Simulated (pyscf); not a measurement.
**Routes from `[OH][Ge]([OH])([OH])[OH]` + `[H]` [doublet]**

Candidate steps break at most two bonds and form at most two. Each was searched with GFN2-xTB (tblite) first. PySCF, gas phase, ωB97X-D3(BJ)/def2-SVP geometries. Energies: ωB97M-D3(BJ)/def2-TZVP, kJ/mol, from the separated reactants, doublet surface; ΔG‡ with ideal gas, 1 atm, RRHO with modes under 100 cm⁻¹ raised to 100, one conformer, R ln 2 for chiral ones without a mode under 150 cm⁻¹.

```tsv
products	type	ΔE‡	ΔE	ΔG‡ 298 K	ΔG‡ 900 K	ν‡ (cm⁻¹)
HO–Ge•(OH)–OH + H₂O	substitution at O	79.5	-54.2	100.7	150.0	1810i
H₂O + •O–GeH(OH)–OH	concerted two-bond exchange	197.6	+93.3	213.0	262.7	833i
```

Row 1: On the product side the descent ends in a bound adduct, 41.7 kJ/mol under the separated species and 175.2 kJ/mol under the saddle at ωB97X-D3(BJ)/def2-TZVP. Row 2: On the product side the descent ends in a bound adduct (not fully relaxed), 40.0 kJ/mol under the separated species and 144.2 kJ/mol under the saddle at ωB97X-D3(BJ)/def2-TZVP. 

Candidates for which no direct saddle was found, with how the search ended (this doesn't prove that none exists):
- •O–Ge(OH)(OH)–OH + H₂: saddle search did not converge
- O + HO–GeH(OH)–OH + H: no maximum along the driven path

Plain bond fissions and candidates not yet searched are not listed, and one of them may be faster. Each barrier is that of the saddle found; lower ones may exist. Elements up to Kr have no core potential and no relativistic terms here.
